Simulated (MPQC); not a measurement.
**One shape, several levels: [BNH4]− (SMILES [BH2-]N)**

Aim: a comparison of 4 runs (UHF/STO-3G, UHF/def2-SVP, UHF/def2-TZVP, UPBE0/def2-SVP) of [BNH4]−. 

The results are computed with MPQC 2.3.1.

## Step 1: The system as given

The species is [BNH4]− (6 atoms), meant as a doublet with charge -1. As SMILES, `[BH2-]N`. The shape is that of a GFN2-xTB optimisation.

Bond lengths: B1–N2 1.573 Å, B1–H3 1.274 Å, B1–H4 1.250 Å, N2–H5 1.029 Å, N2–H6 1.021 Å. Angles: B1–N2–H5 111.6°, B1–N2–H6 108.4°, N2–B1–H3 113.0°, N2–B1–H4 110.8°, H5–N2–H6 104.9°, H3–B1–H4 110.4°.

## Step 2: Energy and gradient at UHF/STO-3G (run 1)

File mol.in:

```
% BH4N
molecule<Molecule>: (
  symmetry = c1
  unit = angstrom
  { atoms geometry } = {
    B  [ -0.409200      -0.684370       0.181230 ]
    N  [ -0.175110       0.868880       0.098520 ]
    H  [ 0.620240      -1.323070       0.573900 ]
    H  [ -0.807710      -1.131940      -0.915350 ]
    H  [ 0.296220       1.134010      -0.776380 ]
    H  [ 0.475560       1.136490       0.838070 ]
  }
)
basis<GaussianBasisSet>: (
  name = "STO-3G"
  molecule = $:molecule
  basisdir = "."
  puream = yes
)
mpqc: (
  checkpoint = no
  savestate = no
  restart = no
  do_energy = yes
  do_gradient = yes
  optimize = no
  mole<UHF>: (
    molecule = $:molecule
    basis = $:basis
    total_charge = -1
    multiplicity = 2
    memory = 1000000000
    print_evals = yes
    print_npa = yes
    maxiter = 120
    value_accuracy = 1e-08
    guess_wavefunction<UHF>: (
      molecule = $:molecule
      total_charge = -1
      multiplicity = 2
      memory = 1000000000
      value_accuracy = 1e-3
      basis<GaussianBasisSet>: (
        name = "3-21G"
        molecule = $:molecule
      )
    )
  )
)
```

The basis set STO-3G is read from a file made from the Basis Set Exchange's data (not shown).

Launch:

```sh
$ mpqc -o mol.out mol.in
```

The program printed:

```text
MPQC: Massively Parallel Quantum Chemistry
[...]
      USCF::init: total charge = -1
[...]
      iter     1 energy =  -79.9063491338 delta = 1.85054e-01
[...]
  <S^2>      = 0.756148
  total scf energy =  -80.2093087424
[...]
Value of the MolecularEnergy:  -80.2093087424
  Gradient of the MolecularEnergy:
      1   -0.0263545952
      2    0.0302104798
      3    0.0225353039
      4    0.0288389762
      5    0.0137459237
      6   -0.0006747781
      7    0.0336665389
      8   -0.0211274167
      9    0.0120328001
     10   -0.0093811945
     11   -0.0133431008
     12   -0.0321240051
[...]
      symmetry = c1
[...]
      nbasis = 14
[...]
    nalpha = 9
    nbeta = 8
[...]
```

It took 0.18 s on 1 thread of AMD EPYC 9R45 (Zen 5), shared host.

## Step 3: Energy and forces at UHF/def2-SVP (run 2)

File job.in:

```
molecule<Molecule>: (
   symmetry = c1
   unit = angstrom
   { atoms geometry } = {
      B  [ -0.409200      -0.684370       0.181230 ]
      N  [ -0.175110       0.868880       0.098520 ]
      H  [ 0.620240      -1.323070       0.573900 ]
      H  [ -0.807710      -1.131940      -0.915350 ]
      H  [ 0.296220       1.134010      -0.776380 ]
      H  [ 0.475560       1.136490       0.838070 ]
   }
)
basis<GaussianBasisSet>: (
   name = "def2-SVP"
   molecule = $:molecule
   basisdir = "."
   puream = yes
)
mpqc: (
   checkpoint = no
   savestate = no
   restart = no
   do_energy = yes
   do_gradient = yes
   optimize = no
   mole<UHF>: (
      molecule = $:molecule
      basis = $:basis
      total_charge = -1
      multiplicity = 2
      memory = 1000000000
      print_evals = yes
      print_npa = yes
      maxiter = 120
      value_accuracy = 1e-08
      guess_wavefunction<UHF>: (
         molecule = $:molecule
         total_charge = -1
         multiplicity = 2
         memory = 1000000000
         value_accuracy = 1e-3
         basis<GaussianBasisSet>: (
            name = "3-21G"
            molecule = $:molecule
         )
      )
   )
)
```

The basis set def2-SVP is read from a file made from the Basis Set Exchange's data (not shown).

Launch:

```sh
$ mpqc -o job.out job.in
```

The program printed:

```text
MPQC: Massively Parallel Quantum Chemistry
[...]
      USCF::init: total charge = -1
[...]
      iter     1 energy =  -79.9063491338 delta = 1.85054e-01
[...]
  <S^2>      = 0.755026
  total scf energy =  -81.3288576936
[...]
Value of the MolecularEnergy:  -81.3288576936
  Gradient of the MolecularEnergy:
      1   -0.0172410372
      2   -0.0103988921
      3    0.0089320376
      4   -0.0080692214
      5    0.0006417532
      6   -0.0000308920
      7    0.0073300466
      8    0.0011856052
      9   -0.0012616849
     10    0.0039064330
     11    0.0008978060
     12   -0.0031691990
[...]
      symmetry = c1
[...]
      nbasis = 48
[...]
    nalpha = 9
    nbeta = 8
[...]
```

Run time: 3.3 s. Hardware: 1 thread of AMD EPYC 9R45 (Zen 5), shared host; peak memory 0.18 GiB.

Run 3 isn't shown in full; the table further down has it.

## Step 4: Energy and gradient at UPBE0/def2-SVP (run 4)

File mol.in:

```
% BH4N
molecule<Molecule>: (
  symmetry = c1
  unit = angstrom
  { atoms geometry } = {
    B  [ -0.409200    -0.684370     0.181230 ]
    N  [ -0.175110     0.868880     0.098520 ]
    H  [ 0.620240    -1.323070     0.573900 ]
    H  [ -0.807710    -1.131940    -0.915350 ]
    H  [ 0.296220     1.134010    -0.776380 ]
    H  [ 0.475560     1.136490     0.838070 ]
  }
)
basis<GaussianBasisSet>: (
  name = "def2-SVP"
  molecule = $:molecule
  basisdir = "."
  puream = yes
)
mpqc: (
  checkpoint = no
  savestate = no
  restart = no
  do_energy = yes
  do_gradient = yes
  optimize = no
  mole<UKS>: (
    molecule = $:molecule
    basis = $:basis
    total_charge = -1
    multiplicity = 2
    memory = 1000000000
    print_evals = yes
    print_npa = yes
    maxiter = 120
    value_accuracy = 1e-08
    functional<SumDenFunctional>: (
      a0 = 0.25
      coefs = [ 0.75 1 ]
      funcs: [ <PBEXFunctional>: () <PBECFunctional>: () ]
    )
    integrator<RadialAngularIntegrator>: ( grid = xfine )
    guess_wavefunction<ExtendedHuckelWfn>: (
      molecule = $:molecule
      total_charge = -1
      multiplicity = 2
      basis<GaussianBasisSet>: (
        name = "STO-3G"
        molecule = $:molecule
      )
    )
  )
)
```

The basis set def2-SVP is read from a file made from the Basis Set Exchange's data (not shown).

Launch:

```sh
$ mpqc -o mol.out mol.in
```

The program printed:

```text
MPQC: Massively Parallel Quantum Chemistry
[...]
  USCF::init: total charge = -1
[...]
  Integrated electron density error = -0.000094728709
  iter     1 energy =  -78.7625695190 delta = 1.05500e-01
  Integrated electron density error = 0.000243815102
  iter     2 energy =  -81.6688875004 delta = 4.38228e-02
[...]
  Integrated electron density error = -0.000000026063
  iter    29 energy =  -81.7860832342 delta = 1.90555e-08
  Integrated electron density error = -0.000000026062
  iter    30 energy =  -81.7860832341 delta = 1.51762e-08
  Integrated electron density error = -0.000000026062
  iter    31 energy =  -81.7860832343 delta = 1.01907e-08
[...]
  <S^2>      = 0.752444
  total scf energy =  -81.7860832343
[...]
  Integrated electron density error = -0.000000026344
  Total Gradient:
[...]
Value of the MolecularEnergy:  -81.7860832343
  Gradient of the MolecularEnergy:
      1   -0.0192342901
      2   -0.0153973458
      3    0.0084432564
      4    0.0072176451
      5    0.0103196647
      6   -0.0021199074
      7    0.0072312742
      8    0.0024645493
      9   -0.0025115861
     10    0.0042297557
     11    0.0008611235
     12   -0.0021523794
[...]
        symmetry = c1
[...]
        nbasis = 48
[...]
      nalpha = 9
      nbeta = 8
[...]
```

Wall time 51 s (1 thread of AMD EPYC 9R45 (Zen 5), shared host); peak memory 0.2 GiB.

## Step 5: The series

```tsv
run	level	starting guess	integration grid	energy (Eh)	⟨S²⟩	largest force (eV/Å)	wall time
1	UHF/STO-3G	3-21G	–	-80.209309	0.756	2.365	0.18 s
2	UHF/def2-SVP	3-21G	–	-81.328858	0.755	1.133	3.3 s
3	UHF/def2-TZVP	STO-3G	–	-81.429537	0.756	1.345	29 s
4	UPBE0/def2-SVP	huckel STO-3G	xfine	-81.786083	0.752	1.339	51 s
```

## Step 6: Results

| quantity | value |
| --- | --- |
| run 4: total energy | -81.78608 Eh |
| run 4: ⟨S²⟩ | 0.752 |
| run 4: largest force on an atom | 1.339 eV/Å |

**Reading.** In run 1 the basis is minimal, so the values are rough. All runs together took 84 s, the longest 51 s.
